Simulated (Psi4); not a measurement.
# UMP2/def2-SVP (Cholesky decomposition, density fitting for correlation, cholesky tolerance 0.001, sweep point 6) run of CH3B (SMILES B[CH])

Aim: the vertical ionisation energy of CH3B at UMP2/def2-SVP (Cholesky decomposition, density fitting for correlation, cholesky tolerance 0.001, sweep point 6), from 2 runs. Input form: a Python script.

The calculation is run with Psi4 1.11.

2 further runs of the same task are left out: 2 set aside as unsound or not needed.

**1. The system as given**

CH3B: 5 atoms, total charge 0, spin state triplet. SMILES: `B[CH]`. Geometry: relaxed at GFN2-xTB.

Bond lengths: B1–C2 1.463 Å, B1–H3 1.182 Å, B1–H4 1.174 Å, C2–H5 1.068 Å. Angles: B1–C2–H5 150.8°, C2–B1–H3 120.4°, C2–B1–H4 121.9°, H3–B1–H4 117.7°.

**2. A single-point energy at UMP2/def2-SVP (Cholesky decomposition, density fitting for correlation, cholesky tolerance 0.001, sweep point 6)**

Input file run.py:

```python
import psi4

psi4.set_memory('1600 MB')
psi4.set_num_threads(1)
psi4.core.set_output_file('ch3b.out', False)

molecule = psi4.geometry("""
0 3
B     -0.352450    -0.401400    -0.071360
C      0.507540     0.779550    -0.141970
H     -0.308550    -1.118250     0.866820
H     -1.104620    -0.672740    -0.931370
H      1.258080     1.412850     0.277880
symmetry c1
""")

options = {'basis': 'def2-SVP', 'reference': 'uhf', 'puream': True, 'scf_type': 'cd', 'num_frozen_docc': 2, 'cholesky_tolerance': 0.001, 'maxiter': 150}
psi4.set_options(options)

e, wfn = psi4.energy("mp2", return_wfn=True)
print(f'total energy {e:.8f} hartree = {e * 27.211386:.5f} eV')
```

Run with:

```console
$ python run.py
```

ch3b.out:

```text
[...]
  Running in c1 symmetry.
[...]
  Nuclear repulsion =   22.748848453748341
[...]
  Multiplicity = 3
[...]
  Nalpha       = 8
  Nbeta        = 6
[...]
    Number of basis functions: 43
[...]
   @UHF iter   1:   -64.09158448383754   -9.45282e-01   4.14309e-03 ADIIS/DIIS
[...]
   @UHF iter  13:   -64.14127806519875   -1.96110e-12   6.62141e-09 DIIS
[...]
   @S^2 Observed:                2.016461965E+00
[...]
    Orbital Energies [Eh]
    ---------------------
    Alpha Occupied:
       1A    -11.264806     2A     -7.604222     3A     -0.961397
       4A     -0.698120     5A     -0.565614     6A     -0.534568
       7A     -0.431912     8A     -0.390183
    Alpha Virtual:
       9A      0.120935    10A      0.207472    11A      0.252658
      12A      0.280531    13A      0.337416    14A      0.354413
      15A      0.412561    16A      0.496758    17A      0.583249
      18A      0.654157    19A      0.719728    20A      0.836712
      21A      0.882577    22A      0.914693    23A      0.926180
      24A      1.039101    25A      1.150984    26A      1.209772
[...]
  @UHF Final Energy:   -64.14127806519875
   => Energetics <=
    Nuclear Repulsion Energy =             22.7488484537483409
    One-Electron Energy =                -130.0102299221352382
    Two-Electron Energy =                  43.1201034031881534
    Total Energy =                        -64.1412780651987475
  UHF NO Occupations:
  HONO-2 :    6  A 1.9934353
  HONO-1 :    7  A 1.0000000
[...]
 Multipole Moments:
 ------------------------------------------------------------------------------------
     Multipole            Electronic (a.u.)      Nuclear  (a.u.)        Total (a.u.)
 ------------------------------------------------------------------------------------
 L = 1.  Multiply by 2.5417464519 to convert [e a0] to [Debye]
 Dipole X            :          0.2122315            0.0440709            0.2563024
 Dipole Y            :          0.5286877           -0.2968814            0.2318064
 Dipole Z            :         -0.3056296            0.4304268            0.1247972
 Magnitude           :                                                    0.3674227
[...]
```

On the terminal:

```text
total energy -64.30892632 hartree = -1749.93502 eV
```

Run time: 1.9 s. Hardware: 1 thread of Intel Xeon Platinum 8488C (Sapphire Rapids), shared host; peak memory 0.19 GiB.

**3. The doublet cation at the same level**

Input file job.py:

```python
import psi4

psi4.set_memory('1600 MB')
psi4.set_num_threads(1)
psi4.core.set_output_file('ch3b.out', False)

m = psi4.geometry("""
1 2
B     -0.352450    -0.401400    -0.071360
C      0.507540     0.779550    -0.141970
H     -0.308550    -1.118250     0.866820
H     -1.104620    -0.672740    -0.931370
H      1.258080     1.412850     0.277880
symmetry c1
""")

psi4.set_options(dict(reference='uhf', puream=True, scf_type='cd', num_frozen_docc=2, cholesky_tolerance=0.001, maxiter=150))

result = psi4.energy("mp2/def2-SVP", molecule=m)
print(f'total energy {result:.8f} hartree = {result * 27.211386:.5f} eV')
for k, v in sorted(psi4.core.scalar_variables().items()):
    print(f'{k:45s} {v:18.10f}')
```

Run with:

```console
$ python job.py
```

ch3b.out:

```text
[...]
  Running in c1 symmetry.
[...]
  Nuclear repulsion =   22.748848453748341
[...]
  Multiplicity = 2
[...]
  Nalpha       = 7
  Nbeta        = 6
[...]
    Number of basis functions: 43
[...]
   @UHF iter   1:   -63.72198028988865   -5.75678e-01   5.85257e-03 ADIIS/DIIS
[...]
   @UHF iter  20:   -63.79665687345107   -4.36273e-12   2.38229e-09 DIIS
[...]
   @S^2 Observed:                7.662399937E-01
[...]
    Orbital Energies [Eh]
    ---------------------
    Alpha Occupied:
       1A    -11.680532     2A     -7.891116     3A     -1.269083
       4A     -1.014825     5A     -0.833881     6A     -0.789503
       7A     -0.764408
    Alpha Virtual:
       8A     -0.294681     9A     -0.129256    10A     -0.026904
      11A      0.024427    12A      0.076518    13A      0.122030
      14A      0.135666    15A      0.179260    16A      0.250918
      17A      0.307086    18A      0.393266    19A      0.403967
      20A      0.560213    21A      0.592385    22A      0.665588
      23A      0.669878    24A      0.756889    25A      0.878530
[...]
  @UHF Final Energy:   -63.79665687345107
   => Energetics <=
    Nuclear Repulsion Energy =             22.7488484537483409
    One-Electron Energy =                -125.5272162734879799
    Two-Electron Energy =                  38.9817109462885725
    Total Energy =                        -63.7966568734510702
  UHF NO Occupations:
  HONO-2 :    5  A 1.9982553
  HONO-1 :    6  A 1.9940999
[...]
 Multipole Moments:
 ------------------------------------------------------------------------------------
     Multipole            Electronic (a.u.)      Nuclear  (a.u.)        Total (a.u.)
 ------------------------------------------------------------------------------------
 L = 1.  Multiply by 2.5417464519 to convert [e a0] to [Debye]
 Dipole X            :          0.4444094            0.0440709            0.4884803
 Dipole Y            :          0.8774526           -0.2968814            0.5805712
 Dipole Z            :         -0.3605877            0.4304268            0.0698391
 Magnitude           :                                                    0.7619405
[...]
```

On the terminal:

```text
total energy -63.95425036 hartree = -1740.28379 eV
CURRENT CORRELATION ENERGY                         -0.1575934820
CURRENT ENERGY                                    -63.9542503555
CURRENT REFERENCE ENERGY                          -63.7966568735
CUSTOM SCS-MP2 CORRELATION ENERGY                  -0.1659016987
CUSTOM SCS-MP2 TOTAL ENERGY                       -63.9625585721
DD SOLVATION ENERGY                                 0.0000000000
HF KINETIC ENERGY                                  63.6675321788
HF POTENTIAL ENERGY                              -127.4641890522
HF TOTAL ENERGY                                   -63.7966568735
HF VIRIAL RATIO                                     2.0020281090
MP2 CORRELATION ENERGY                             -0.1575934820
MP2 DOUBLES ENERGY                                 -0.1575934820
MP2 OPPOSITE-SPIN CORRELATION ENERGY               -0.1308121592
MP2 SAME-SPIN CORRELATION ENERGY                   -0.0267813228
MP2 SINGLES ENERGY                                 -0.0000000000
MP2 TOTAL ENERGY                                  -63.9542503555
NUCLEAR REPULSION ENERGY                           22.7488484537
ONE-ELECTRON ENERGY                              -125.5272162735
PCM POLARIZATION ENERGY                             0.0000000000
PE ENERGY                                           0.0000000000
SCF ITERATION ENERGY                              -63.7966568735
SCF ITERATIONS                                     20.0000000000
SCF TOTAL ENERGY                                  -63.7966568735
SCS-MP2 CORRELATION ENERGY                         -0.1659016987
SCS-MP2 TOTAL ENERGY                              -63.9625585721
TWO-ELECTRON ENERGY                                38.9817109463
```

It took 1.9 s on 1 thread of Intel Xeon Platinum 8488C (Sapphire Rapids), shared host; peak memory 0.19 GiB.

**4. Outcome**

At UMP2/def2-SVP (Cholesky decomposition, density fitting for correlation, cholesky tolerance 0.001, sweep point 6), 2 core orbitals frozen:

| quantity | value |
| --- | --- |
| triplet CH3B: total energy | -64.30893 Eh |
| triplet CH3B: HOMO energy (Hartree–Fock orbitals) (highest over α and β) | -10.62 eV |
| triplet CH3B: LUMO energy (Hartree–Fock orbitals) (lowest over α and β) | 0.94 eV |
| triplet CH3B: correlation energy (2 core orbitals frozen) | -167.6 mEh |
| triplet CH3B: ⟨S²⟩ of the reference determinant | 2.016 |
| doublet cation: total energy | -63.95425 Eh |
| doublet cation: HOMO energy (Hartree–Fock orbitals) (highest over α and β) | -20.80 eV |
| doublet cation: LUMO energy (Hartree–Fock orbitals) (lowest over α and β) | -8.02 eV |
| doublet cation: correlation energy (2 core orbitals frozen) | -157.6 mEh |
| doublet cation: ⟨S²⟩ of the reference determinant | 0.766 |
| vertical ionisation energy (to the doublet cation) | 9.651 eV |

Removing an electron at fixed nuclei costs 9.65 eV (223 kcal/mol).
